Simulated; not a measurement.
**[AlH$_{2}$···H···SiH$_{2}$], singlet: the ladder up to RCCSDT(Q)**

Geometry: a point of a hydrogen-transfer path between rigid fragments, not a stationary point.

```xyz
7

Al   -1.9933    0.0293    0.0000
H    -2.7862    1.4027    0.0000
H    -2.7862   -1.3441    0.0000
H     0.1047    0.0293    0.0000
Si    1.9287    0.0293    0.0000
H     2.5409   -0.8450    1.0900
H     2.5409   -0.8450   -1.0900
```

Basis cc-pVDZ. Only valence electrons are correlated (noble-gas cores frozen), which leaves 12 electrons in 51 orbitals. R marks a restricted (for open shells ROHF) determinant, U an unrestricted one. Active spaces: frontier = (8e, 8o) about the gap; pair = (2e, 2o) about the gap.

Full CI isn't at hand for all of this; RCCSDT(Q) serves as the reference, and is uncertain by about the last step of the cluster series. The frozen core follows each run's orbitals, which can shift R against U totals by a few meV.

Unrestricted rows (U) aren't spin-pure: their determinants' ⟨S²⟩ exceeds S(S+1) by up to 0.67, so they mix in states of higher spin.

* UHF ⟨S²⟩: 0.673
* T1 diagnostic (RCCSD): 0.0239
* largest doubles amplitude (RCCSD): 0.152

```csv
level,E − E(RCCSDT(Q)) (mEh),share of correlation (%),wall time
RHF,238.88,0.00,–
UHF,229.32,4.00,–
RMP2,59.69,75.01,–
UMP2,65.77,72.46,–
CISD,32.31,86.47,1.4 s
RCCSD,8.66,96.37,–
UCCSD,10.61,95.56,–
RCCSD(T),2.21,99.08,2.2 s
UCCSD(T),4.10,98.28,11 s
BCCD(T),2.21,99.08,1.2 s
RCCSDT,0.41,99.83,–
UCCSDT,0.66,99.72,–
UCCSDT(Q),0.03,99.99,65 s
CASSCF (pair space),218.93,8.35,–
NEVPT2 (pair space),52.47,78.04,1.4 s
CASSCF (frontier space),167.63,29.83,–
NEVPT2 (frontier space),48.48,79.71,6.5 s
```

The correlation energy at RCCSDT(Q), counted from RHF, is -6.500 eV. That run took 15 s on 1 thread of AMD EPYC 9B14, shared host.

Times hold each run's SCF and search for its determinant on a shared host, so for small cases they say little of a method's own cost; they ran on 1 thread of AMD EPYC 9B14.
